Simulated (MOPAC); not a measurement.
# C4H10S (isopropyl methyl sulfide) at AM1

Aim: the vertical ionisation energy of C4H10S (isopropyl methyl sulfide) at AM1, from 2 runs. 

Program for the calculation: MOPAC 23.2.5.

6 further runs of the same task are left out: 1 that didn't finish, 5 set aside as unsound or not needed.

## Step 1: The molecule

C4H10S has 15 atoms, charge 0, and is taken as a singlet. SMILES: `CSC(C)C`. The shape was relaxed beforehand at AM1. This is one conformer, not always the lowest.

Bond lengths: C1–S2 1.752 Å, S2–C3 1.782 Å, C3–C4 1.506 Å, C3–C5 1.506 Å, C1–H6 1.113 Å, C1–H7 1.113 Å, C1–H8 1.115 Å, C3–H9 1.126 Å, C4–H10 1.118 Å, C4–H11 1.118 Å, C4–H12 1.117 Å, C5–H13 1.117 Å, C5–H14 1.118 Å, C5–H15 1.118 Å. Some angles: C1–S2–C3 105.4°, S2–C3–C4 112.4°, S2–C3–C5 112.4°, C4–C3–C5 111.4°, S2–C1–H6 112.1°, S2–C1–H7 112.1°, S2–C1–H8 105.8°, S2–C3–H9 101.7°, C4–C3–H9 109.2°, C5–C3–H9 109.2°.

## Step 2: Vibrational wavenumbers at AM1

Input file mol.mop:

```
AM1 THERMO(200,600,200) FORCE AUX(PRECISION=9) THREADS=1
C4H10S frequencies

C     -1.863008 +1    -0.795385 +1     0.428623 +1
S     -0.435373 +1    -0.707619 +1     1.439916 +1
C      0.803133 +1     0.097552 +1     0.442529 +1
C      1.168543 +1    -0.704720 +1    -0.778740 +1
C      0.420379 +1     1.508056 +1     0.078324 +1
H     -2.229574 +1     0.212740 +1     0.132900 +1
H     -1.687296 +1    -1.393390 +1    -0.493128 +1
H     -2.642173 +1    -1.299274 +1     1.046549 +1
H      1.681930 +1     0.122399 +1     1.145879 +1
H      2.030459 +1    -0.229229 +1    -1.308943 +1
H      0.308650 +1    -0.756862 +1    -1.490590 +1
H      1.457501 +1    -1.745315 +1    -0.493596 +1
H      0.158744 +1     2.093047 +1     0.993185 +1
H      1.271367 +1     2.017393 +1    -0.437952 +1
H     -0.458861 +1     1.514730 +1    -0.611430 +1
```

Launch:

```sh
mopac mol.mop
```

mol.out:

```text
MOPAC v23.2.5
AM1 CALCULATION RESULTS
[...]
           Empirical Formula: C4 H10 S  =    15 atoms
      MOLECULAR POINT GROUP   :   Cs
[...]
 DIPOLE           X         Y         Z       TOTAL
 POINT-CHG.     0.061     0.267     0.000     0.274
 HYBRID        -0.977     1.146    -0.000     1.506
 SUM           -0.916     1.413     0.000     1.684
          GRADIENT NORM =   0.09240
[...]
          ZERO POINT ENERGY      82.328 KCAL/MOL
[...]
 FREQUENCY            46.81         C  1 -- H  8         +14.9% (999.0%)      0.0%
[...]
 FREQUENCY           100.17         C  1 -- H  8         +24.3% (534.3%)      0.0%
[...]
 FREQUENCY          3070.83         C  1 -- H  8         +64.7% ( 82.9%)     99.4%
[...]
 FREQUENCY          3150.79         C  5 -- H 13         +18.4% ( 41.4%)     96.7%
[...]
 FREQUENCY          3151.09         C  4 -- H 12         +18.6% ( 41.5%)     97.0%
[...]
 FREQUENCY          3160.46         C  1 -- H  8         +33.9% ( 55.9%)     96.9%
[...]
   TEMP. (K)   PARTITION FUNCTION   H.O.F.    ENTHALPY  HEAT CAPACITY ENTROPY
                                   KCAL/MOL   CAL/MOLE    CAL/K/MOL  CAL/K/MOL
 298.00  VIB.     0.1354D+03                  3114.5959    19.7467    20.2058
         ROT.     0.1375D+06                   888.2803     2.9808    26.4925
         INT.     0.1862D+08                  4002.8762    22.7275    46.6983
         TRA.     0.8280D+27                  1480.4672     4.9680    39.4078
         TOT.                      -20.179    5483.3434    27.6955    86.1060
 200.00  VIB.     0.2301D+02                  1480.6116    13.8104    13.6352
         ROT.     0.7561D+05                   596.1613     2.9808    25.3038
[...]
           FORCE CONSTANT IN CARTESIAN COORDINATES (Millidynes/A)
    ATOM   CHEMICAL       X               Y               Z
   NUMBER   SYMBOL  FORCE CONSTANT  FORCE CONSTANT  FORCE CONSTANT
      1       C        5.292122        7.764363        7.429685
      2       S        4.342610        3.665259        0.611287
      3       C        7.836219        6.157664        8.860989
      4       C        8.087251        8.069275        8.682842
      5       C        8.089286        8.069897        8.680186
      6       H        1.329742        1.581357        3.742060
      7       H        1.307374        1.564622        3.781163
      8       H        1.040478        4.987558        0.630175
      9       H        5.083776        0.753042        0.795589
     10       H        1.320266        4.653267        0.747256
[...]
 * JOB ENDED NORMALLY *
[...]
```

Wall time 0.28 s (1 thread of Arm Neoverse N1, shared host).

## Step 3: The doublet cation: a single-point energy at AM1

Input file mol.mop:

```
AM1 1SCF DISP CHARGE=1 UHF AUX(PRECISION=9) THREADS=1
C4H10S energy

C -1.863008 1 -0.795385 1 0.428623 1
S -0.435373 1 -0.707619 1 1.439916 1
C 0.803133 1 0.097552 1 0.442529 1
C 1.168543 1 -0.704720 1 -0.778740 1
C 0.420379 1 1.508056 1 0.078324 1
H -2.229574 1 0.212740 1 0.132900 1
H -1.687296 1 -1.393390 1 -0.493128 1
H -2.642173 1 -1.299274 1 1.046549 1
H 1.681930 1 0.122399 1 1.145879 1
H 2.030459 1 -0.229229 1 -1.308943 1
H 0.308650 1 -0.756862 1 -1.490590 1
H 1.457501 1 -1.745315 1 -0.493596 1
H 0.158744 1 2.093047 1 0.993185 1
H 1.271367 1 2.017393 1 -0.437952 1
H -0.458861 1 1.514730 1 -0.611430 1
```

Launch:

```sh
mopac mol.mop
```

mol.out, shortened:

```text
MOPAC v23.2.5
AM1 CALCULATION RESULTS
[...]
           Empirical Formula: C4 H10 S  =    15 atoms
      MOLECULAR POINT GROUP   :   Cs
[...]
     SCF FIELD WAS ACHIEVED
[...]
                              SUM =        166.91426 KCAL/MOL = FINAL HEAT OF FORMATION
          TOTAL ENERGY            =       -836.83646 EV
          ELECTRONIC ENERGY       =      -3379.21548 EV
          CORE-CORE REPULSION     =       2542.37902 EV
          COSMO AREA              =        133.56 SQUARE ANGSTROMS
          COSMO VOLUME            =        128.00 CUBIC ANGSTROMS
          IONIZATION POTENTIAL    =         16.084427 EV
          ALPHA SOMO LUMO (EV)    =        -16.551 -5.746
          BETA  SOMO LUMO (EV)    =        -16.084 -7.738
          NO. OF ALPHA ELECTRONS  =         16
          NO. OF BETA  ELECTRONS  =         15
          MOLECULAR WEIGHT        =         90.1830         POINT GROUP:  Cs
[...]
                             CARTESIAN COORDINATES
   1    C       -1.863008000    -0.795385000     0.428623000
[...]
              NET ATOMIC CHARGES AND DIPOLE CONTRIBUTIONS
  ATOM NO.   TYPE          CHARGE      No. of ELECS.   s-Pop       p-Pop
    1          C          -0.521992        4.5220     1.26162     3.26037
    2          S           0.899121        5.1009     1.85706     3.24382
    3          C          -0.356062        4.3561     1.25081     3.10525
    4          C          -0.227379        4.2274     1.22833     2.99905
    5          C          -0.227431        4.2274     1.22834     2.99909
    6          H           0.185670        0.8143     0.81433
    7          H           0.185613        0.8144     0.81439
    8          H           0.180660        0.8193     0.81934
    9          H           0.175620        0.8244     0.82438
   10          H           0.148953        0.8510     0.85105
   11          H           0.099297        0.9007     0.90070
   12          H           0.104856        0.8951     0.89514
[...]
 DIPOLE           X         Y         Z       TOTAL
 POINT-CHG.    -1.169    -1.256     2.218     2.804
 HYBRID        -0.272     0.405    -1.276     1.366
 SUM           -1.441    -0.851     0.942     1.920
[...]
                    (S**2)  =    0.785774
[...]
 * JOB ENDED NORMALLY *
[...]
```

It took 0.04 s on 1 thread of Arm Neoverse N1, shared host.

## Step 4: Results

At AM1:

| quantity | value |
| --- | --- |
| run 2, AM1: heat of formation | -20.2 kcal/mol |
| run 2, AM1: lowest harmonic wavenumber | 47 cm⁻¹ |
| run 2, AM1: highest harmonic wavenumber | 3160 cm⁻¹ |
| run 2, AM1: zero-point energy | 344.5 kJ/mol |
| doublet cation: total energy | -30.75317 Eh |
| doublet cation: HOMO energy (over α and β) | -16.08 eV |
| doublet cation: LUMO energy (over α and β) | -7.74 eV |
| doublet cation: heat of formation | 166.9 kcal/mol |
| doublet cation: ⟨S²⟩ | 0.786 |
| vertical ionisation energy (to the doublet cation) | 8.113 eV |

In words: Removing an electron at fixed nuclei costs 8.11 eV (187 kcal/mol). All 39 modes (run 2, AM1) are real, so the shape is a minimum at this level.
